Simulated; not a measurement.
S2, SMILES `S=S` (charge 0, multiplicity 3).

Cartesian coordinates (Å):
SMILES: S=S
```xyz
2

S      0.9518     0.0000     0.0000
S     -0.9518     0.0000     0.0000
```
Charge 0, spin multiplicity 3.

Frozen-core energies in 6-31g from the program at a geometry from B3LYP-D3(BJ)/def2-TZVP; the HF reference has <S^2> = 2.02 and the T1 diagnostic is 0.011.

```json
[
 {"level": "HF", "energy (Ha)": "-794.94011"},
 {"level": "MP2", "energy (Ha)": "-795.04068"},
 {"level": "CCSD", "energy (Ha)": "-795.04908"},
 {"level": "CCSD(T)", "energy (Ha)": "-795.05134"}
]
```

### Question
Estimate the energies of CCSDT, CCSDT(Q) and full CI, and give each level's error against full CI.

### Answer

```
level     energy (Ha)  error against full CI (mHa)
--------  -----------  ---------------------------
MP2        -795.04068                        11.88
CCSD       -795.04908                         3.48
CCSD(T)    -795.05134                         1.23
CCSDT      -795.05161                         0.95
CCSDT(Q)   -795.05244                         0.13
full CI    -795.05257                         0.00
```
